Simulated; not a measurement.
The cluster C5. The state is a singlet with charge 0. Geometry PBE-D4/def2-SVP.

```xyz
5

C    -1.096    0.640   -0.510
C    -0.459    0.148    0.596
C     0.635   -0.491    1.108
C    -0.166   -0.285   -1.045
C     1.085   -0.013   -0.149
```

The restricted singlet is unstable towards broken spin symmetry in Hartree–Fock (as tested in another run); at PBE-D4/def2-TZVP, r2SCAN-D4/def2-TZVP, PBE0-D4/def2-TZVP, BHLYP-D4/def2-TZVP this wasn't settled. Another isomer (singlet) lies 2.57 eV lower at PBE0-D4/def2-TZVP; other spin states weren't run for this one.

Estimate the orbital energies around the gap (eV) with PBE-D4/def2-TZVP, r2SCAN-D4/def2-TZVP, PBE0-D4/def2-TZVP, BHLYP-D4/def2-TZVP.


```tsv
orbital	PBE-D4/def2-TZVP	r2SCAN-D4/def2-TZVP	PBE0-D4/def2-TZVP	BHLYP-D4/def2-TZVP
HOMO−9	-25.99	-27.28	-28.98	-31.67
HOMO−8	-20.81	-21.83	-23.40	-25.79
HOMO−7	-16.62	-17.45	-18.85	-20.87
HOMO−6	-13.11	-13.68	-14.99	-16.69
HOMO−5	-12.47	-13.00	-14.19	-15.75
HOMO−4	-11.75	-12.11	-13.17	-14.34
HOMO−3	-10.57	-10.95	-12.02	-13.30
HOMO−2	-7.81	-8.09	-9.03	-10.25
HOMO−1	-7.76	-8.03	-8.96	-10.02
HOMO	-6.86	-7.12	-8.07	-9.19
LUMO	-5.28	-5.23	-4.46	-3.41
LUMO+1	-3.60	-3.46	-2.73	-1.76
LUMO+2	-3.55	-3.32	-2.47	-1.24
LUMO+3	-1.46	-1.16	-0.36	0.84
LUMO+4	-1.42	-1.00	-0.27	0.87
LUMO+5	2.60	3.41	3.48	4.20
```

Wall times with 5 atoms in the input: PBE-D4/def2-TZVP single point, 0.95 s; PBE0-D4/def2-TZVP single point, 1.3 s; BHLYP-D4/def2-TZVP single point, 1.4 s; r2SCAN-D4/def2-TZVP single point, 1.8 s. They ran on 4 threads of Arm Neoverse V2. The times give a sense of scale, and aren't a controlled comparison. The hosts were shared, and the program was a development build.
